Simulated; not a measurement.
**AlH5N2: rigid scan of one bond length in Python**

How does the energy of AlH5N2 change as one bond is stretched? A script is to give a rigid scan of one bond length; the system is AlH5N2.

Computed with an electronic-structure code, driven from Python. Level of theory: CAM-B3LYP/6-31G*.

## (1) The system

Bond lengths: N1–Al2 1.872 Å, Al2–N3 1.894 Å, N1–H4 0.994 Å, N1–H5 1.096 Å, Al2–H6 1.613 Å, N3–H7 1.017 Å, N3–H8 1.116 Å. Angles: N1–Al2–N3 118.0°, N1–Al2–H6 121.0°, N3–Al2–H6 121.0°, Al2–N1–H4 107.4°, Al2–N1–H5 107.4°, H4–N1–H5 103.1°, Al2–N3–H7 109.2°, Al2–N3–H8 105.4°, H7–N3–H8 104.8°.

Input file alh5n2.xyz:

```xyz
8

N    -0.75540    0.50540   -1.29750
Al    0.15210    0.45110    0.33920
N     0.65530   -1.24210    1.02280
H    -1.63460    0.06090   -1.16520
H    -1.03120    1.54970   -1.48480
H     0.51170    1.80720    1.13490
H     0.42350   -1.96000    0.34100
H     1.77070   -1.22930    1.05390
```

## (2) Script

Input file alh5n2_scan.py:

```python
import dft
import matplotlib.pyplot as plt
import numpy as np


def main() -> None:
    system = dft.Crystal.molecule_from_extxyz("alh5n2.xyz")

    symbols = [site.symbol for site in system.cartesian_sites]
    start = np.array([site.position_ang for site in system.cartesian_sites])
    axis = (start[6] - start[2]) / np.linalg.norm(start[6] - start[2])
    moving = [6]
    lengths, energies = [0.895, 0.935, 0.976, 1.017, 1.058, 1.098, 1.139, 1.2], []
    for length in lengths:
        xyz = start.copy()
        xyz[moving] += (length - np.linalg.norm(start[6] - start[2])) * axis
        point = dft.Crystal.molecule()
        for symbol, place in zip(symbols, xyz):
            point = point.atom(symbol, place.tolist())
        setup = point.calculation().basis(gaussian="6-31G*").functional("cam_b3lyp")
        report = setup.run().report
        energies.append(report["free_energy_ev"])
        print(f"r = {length:6.3f} A  E = {energies[-1]:.5f} eV  <S^2> = {abs(report['mean_field']['state']['spin_squared']):.3f}")

    fit = np.polynomial.Polynomial.fit(lengths, np.array(energies) - min(energies), 4).convert()
    roots = [r.real for r in fit.deriv().roots() if abs(r.imag) < 1e-9 and fit.deriv(2)(r.real) > 0]
    r_e = min(roots, key=lambda r: abs(r - lengths[int(np.argmin(energies))]))
    print(f"minimum of the fit at {r_e:.4f} A, force constant {fit.deriv(2)(r_e):.2f} eV/A^2")
    plt.figure(figsize=(4.5, 3))
    plt.plot(lengths, np.array(energies) - min(energies), "o-")
    plt.xlabel("bond length (A)")
    plt.ylabel("E - E(min) (eV)")
    plt.tight_layout()
    plt.savefig("scan.png", dpi=100)


if __name__ == "__main__":
    main()
```

## (3) The calls as engine input

The engine receives this input (first run):

```yaml
crystal:
  periodic: [false, false, false]
  atoms:
    - { symbol: "N", position_ang: [-0.7554, 0.5054, -1.2975] }
    - { symbol: Al, position_ang: [0.1521, 0.4511, 0.3392] }
    - { symbol: "N", position_ang: [0.6553, -1.2421, 1.0228] }
    - { symbol: H, position_ang: [-1.6346, 0.0609, -1.1652] }
    - { symbol: H, position_ang: [-1.0312, 1.5497, -1.4848] }
    - { symbol: H, position_ang: [0.5117, 1.8072, 1.1349] }
    - { symbol: H, position_ang: [0.45127471599776836, -1.8739798592976793, 0.42269457017807804] }
    - { symbol: H, position_ang: [1.7707, -1.2293, 1.0539] }
basis:
  gaussian:
    orbitals: "6-31G*"
hamiltonian:
  xc: cam_b3lyp
```

## (4) The run

On the command line:

```console
$ python alh5n2_scan.py
```

The log of the run:

```text
r =  0.895 A  E = -9656.76621 eV  <S^2> = 0.000
r =  0.935 A  E = -9657.02701 eV  <S^2> = 0.000
r =  0.976 A  E = -9657.17050 eV  <S^2> = 0.000
r =  1.017 A  E = -9657.21689 eV  <S^2> = 0.000
r =  1.058 A  E = -9657.18856 eV  <S^2> = 0.000
r =  1.098 A  E = -9657.10577 eV  <S^2> = 0.000
r =  1.139 A  E = -9656.97802 eV  <S^2> = 0.000
r =  1.200 A  E = -9656.73036 eV  <S^2> = 0.000
minimum of the fit at 1.0200 A, force constant 43.61 eV/A^2
```

It took 12 s on 1 thread of Arm Neoverse V2, shared host; peak memory 0.22 GiB.

## (5) What changed from run to run

The engine's inputs for some of the other runs:

Run 6, against run 1:

```diff
@@ -10 +10 @@
-    - { symbol: H, position_ang: [0.45127471599776836, -1.8739798592976793, 0.42269457017807804] }
+    - { symbol: H, position_ang: [0.4049985901291058, -2.017300095540617, 0.28658127157042423] }
```

Run 7, against run 1:

```diff
@@ -10 +10 @@
-    - { symbol: H, position_ang: [0.45127471599776836, -1.8739798592976793, 0.42269457017807804] }
+    - { symbol: H, position_ang: [0.395652180470903, -2.046246547195594, 0.259090408304839] }
```

Run 8, against run 1:

```diff
@@ -10 +10 @@
-    - { symbol: H, position_ang: [0.45127471599776836, -1.8739798592976793, 0.42269457017807804] }
+    - { symbol: H, position_ang: [0.38174654658918666, -2.089313219170073, 0.21818936783652929] }
```

## (6) The runs side by side

One row for each of the 8 runs:

```csv
run,distance (Å),energy from run 4 (eV),SCF cycles,CPU time (s)
1,0.90,0.4507,15,1.4
2,0.94,0.1899,15,1.4
3,0.98,0.0464,15,1.4
4,1.02,0.0000,15,1.4
5,1.06,0.0283,14,1.4
6,1.10,0.1111,15,1.4
7,1.14,0.2389,15,1.4
8,1.20,0.4865,14,1.4
```

## (7) What came out

| quantity | value |
| --- | --- |
| bond length at the fit's minimum | 1.0200 Å |
| runs compared | 8 |
| range of energy | 0.487 eV |
| lowest point, distance (Å) | 1.02 |

What this shows: The lowest point, at 1.02, lies inside the range. The ends stand 0.451 and 0.487 eV above it. Notes:
- The rest of the molecule is held rigid at a force-field or estimated start geometry, and the basis set is modest; single-reference methods fail as a bond breaks.
- The orbitals are restricted, so S² is zero by construction.
